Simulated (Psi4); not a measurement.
**C2H3 (SMILES [CH]=C) at UCCSD(T)/def2-TZVPP**

What is the vertical ionisation energy of C2H3 at UCCSD(T)/def2-TZVPP? 

The calculation is run with Psi4 1.11.

## Step 1: The structure to begin with

The species is C2H3 (5 atoms), typed as a doublet with charge 0. SMILES: `[CH]=C`. The coordinates come from a GFN2-xTB relaxation.

Bond lengths: C1–C2 1.288 Å, C1–H3 1.065 Å, C2–H4 1.094 Å, C2–H5 1.082 Å. Angles: C1–C2–H4 124.3°, C1–C2–H5 122.2°, C2–C1–H3 139.3°, H4–C2–H5 113.5°.

## Step 2: A single-point energy at UCCSD(T)/def2-TZVPP

The input, job.inp:

```
memory 1600 mb

molecule mol {
  0 2
  C      0.92316901    -0.80577922     1.06947160
  C     -0.25653032     0.71197321    -0.42284512
  H      0.92364144    -2.75291522     1.57739219
  H     -1.77908266     0.14231527    -1.70065903
  H      0.18880254     2.70442485    -0.52337855
  units bohr
  symmetry c1
  no_reorient
  no_com
}

set basis def2-TZVPP
set reference uhf
set puream true
set e_convergence 1e-09
set d_convergence 1e-08
set scf_type pk
set num_frozen_docc 2
set maxiter 200

energy('ccsd(t)')
```

Launch:

```
$ psi4 -i job.inp -o job.out -n 1
```

job.out, shortened:

```text
[...]
  Running in c1 symmetry.
[...]
  Nuclear repulsion =   28.740158571182899
[...]
  Multiplicity = 2
[...]
  Nalpha       = 8
  Nbeta        = 7
[...]
   @UHF iter   3:   -77.41513690887230   -1.08359e-02   3.73204e-04 ADIIS/DIIS
[...]
   @UHF iter  15:   -77.42139396399094   -1.05041e-09   2.54891e-08 DIIS
[...]
   @S^2 Observed:                9.117947017E-01
[...]
      * MP2 total energy                      =  -77.706654878214664
[...]
      * CCSD total energy                     =  -77.739116294517686
[...]
      * CCSD(T) total energy                     =  -77.752475219056933
[...]
```

It took 69 s on 1 thread of Intel Xeon 6975P-C (Granite Rapids), shared host; peak memory 1.5 GiB.

## Step 3: The singlet cation, same level

The input, c2h3.py:

```python
import psi4

psi4.set_memory('1600 MB')
psi4.set_num_threads(1)
psi4.core.set_output_file('run.log', False)

m = psi4.geometry("""
1 1
C      0.488520    -0.426400     0.565940
C     -0.135750     0.376760    -0.223760
H      0.488770    -1.456780     0.834720
H     -0.941450     0.075310    -0.899950
H      0.099910     1.431120    -0.276960
symmetry c1
""")

psi4.set_options({
    'basis': 'def2-TZVPP',
    'puream': True,
    'e_convergence': 1e-09,
    'd_convergence': 1e-08,
    'scf_type': 'pk',
    'num_frozen_docc': 2,
})

result, w = psi4.energy('ccsd(t)', molecule=m, return_wfn=True)
print(f'total energy {result:.8f} hartree = {result * 27.211386:.5f} eV')
for k, v in sorted(psi4.core.scalar_variables().items()):
    print(f'{k:45s} {v:18.10f}')
```

Launch:

```
$ python c2h3.py
```

run.log, shortened:

```text
[...]
  Running in c1 symmetry.
[...]
  Nuclear repulsion =   28.740158547655156
[...]
  Multiplicity = 1
[...]
  Nalpha       = 7
  Nbeta        = 7
[...]
    Number of basis functions: 104
[...]
   @RHF iter   1:   -77.01593144178631   -4.20702e-01   2.72715e-03 DIIS/ADIIS
[...]
   @RHF iter  13:   -77.08251818368541   -1.61549e-10   1.69775e-08 DIIS
[...]
      * MP2 total energy                      =  -77.362737065794775
[...]
      * CCSD total energy                     =  -77.391292974592361
[...]
      * CCSD(T) total energy                  =  -77.405365277109723
```

The script printed:

```text
total energy -77.40536528 hartree = -2106.30727 eV
(T) CORRECTION ENERGY                              -0.0140723025
CC D1 DIAGNOSTIC                                    0.0821065643
CC D2 DIAGNOSTIC                                    0.1995064026
CC NEW D1 DIAGNOSTIC                                0.0821065643
CC T1 DIAGNOSTIC                                    0.0309030909
CCSD CORRELATION ENERGY                            -0.3087747909
CCSD DOUBLES ENERGY                                -0.3087747909
CCSD ITERATIONS                                    20.0000000000
CCSD OPPOSITE-SPIN CORRELATION ENERGY              -0.2540859846
CCSD SAME-SPIN CORRELATION ENERGY                  -0.0546888063
CCSD SINGLES ENERGY                                 0.0000000000
CCSD TOTAL ENERGY                                 -77.3912929746
CCSD(T) CORRELATION ENERGY                         -0.3228470934
CCSD(T) TOTAL ENERGY                              -77.4053652771
CURRENT CORRELATION ENERGY                         -0.3228470934
CURRENT ENERGY                                    -77.4053652771
CURRENT REFERENCE ENERGY                          -77.0825181837
DD SOLVATION ENERGY                                 0.0000000000
HF KINETIC ENERGY                                  76.9876078715
HF POTENTIAL ENERGY                              -154.0701260552
HF TOTAL ENERGY                                   -77.0825181837
HF VIRIAL RATIO                                     2.0012327999
MP2 CORRELATION ENERGY                             -0.2802188821
MP2 DOUBLES ENERGY                                 -0.2802188821
MP2 OPPOSITE-SPIN CORRELATION ENERGY               -0.2230633071
MP2 SAME-SPIN CORRELATION ENERGY                   -0.0571555750
MP2 SINGLES ENERGY                                 -0.0000000000
MP2 TOTAL ENERGY                                  -77.3627370658
NUCLEAR REPULSION ENERGY                           28.7401585477
ONE-ELECTRON ENERGY                              -155.2503331589
PCM POLARIZATION ENERGY                             0.0000000000
PE ENERGY                                           0.0000000000
SCF ITERATION ENERGY                              -77.0825181837
SCF ITERATIONS                                     14.0000000000
SCF TOTAL ENERGY                                  -77.0825181837
TWO-ELECTRON ENERGY                                49.4276564275
```

Wall time 23 s (1 thread of Intel Xeon 6975P-C (Granite Rapids), shared host); peak memory 1.5 GiB.

## Step 4: What came out

At UCCSD(T)/def2-TZVPP, 2 core orbitals frozen:

| quantity | value |
| --- | --- |
| doublet C2H3: total energy | -77.75248 Eh |
| doublet C2H3: HOMO energy (Hartree–Fock orbitals) (highest over α and β) | -10.82 eV |
| doublet C2H3: LUMO energy (Hartree–Fock orbitals) (lowest over α and β) | 2.95 eV |
| doublet C2H3: correlation energy (2 core orbitals frozen) | -331.1 mEh |
| doublet C2H3: (T) correction | -13.36 mEh |
| doublet C2H3: ⟨S²⟩ | 0.912 |
| doublet C2H3: T1 diagnostic | 0.055 |
| singlet cation: total energy | -77.40537 Eh |
| singlet cation: HOMO energy (Hartree–Fock orbitals) | -19.64 eV |
| singlet cation: LUMO energy (Hartree–Fock orbitals) | -7.44 eV |
| singlet cation: HOMO–LUMO gap (Hartree–Fock orbitals) | 12.20 eV |
| singlet cation: correlation energy (2 core orbitals frozen) | -322.8 mEh |
| singlet cation: (T) correction | -14.07 mEh |
| singlet cation: T1 diagnostic | 0.031 |
| vertical ionisation energy (to the singlet cation) | 9.445 eV |

What this shows: The vertical ionisation energy comes to 9.45 eV (911 kJ/mol). ⟨S²⟩ (doublet C2H3) is 0.91 where a pure doublet has 0.75: the reference is spin-contaminated. The T1 diagnostic (doublet C2H3) of 0.055 is above the customary mark of 0.045, so a single reference may not serve. The triples (doublet C2H3) make up 4.0 % of the correlation energy. The T1 diagnostic (singlet cation) of 0.031 is above the customary mark of 0.02, so a single reference may not serve. The triples (singlet cation) make up 4.4 % of the correlation energy.
